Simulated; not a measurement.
in.yaml

```yaml
crystal:
  periodic: [false, false, false]
  atoms:
    - {symbol: P, position_ang: [0.000000, 0.047311, 0.846872]}
    - {symbol: Li, position_ang: [0.000000, -0.001928, -4.464140]}
    - {symbol: H, position_ang: [0.000000, 0.873443, 3.181480]}
    - {symbol: H, position_ang: [0.000000, -2.314038, 1.535853]}
basis:
  gaussian: {orbitals: STO-3G}
magnetization: {spin_polarized: false, initial_magnetization: 3}
correlation: {method: ccsdt_q, electrons: outside_noble_gas}
scf: {lower_state_search: full}
output: {forces: true}
```

```sh
$ dft run in.yaml --threads 1 --pin off --events-out ev --progress --plain --max-ram 2393MiB
```

(1) What does the program do with this input?

Results:

(1) Refused. The input was made wrong on purpose (multiplicity of wrong parity), so the run isn't a sound calculation of what was asked.
```
Error: a molecule whose nuclei and cores have a total charge of 20 cannot have a net charge of 0 together with 3 unpaired electrons
```

Cost: the CCSDT(Q)/STO-3G run behind this (4 atoms in its input) lasted 0.03 s of wall time on one thread of AMD EPYC 9B45. The host was shared, and the program was a development build.
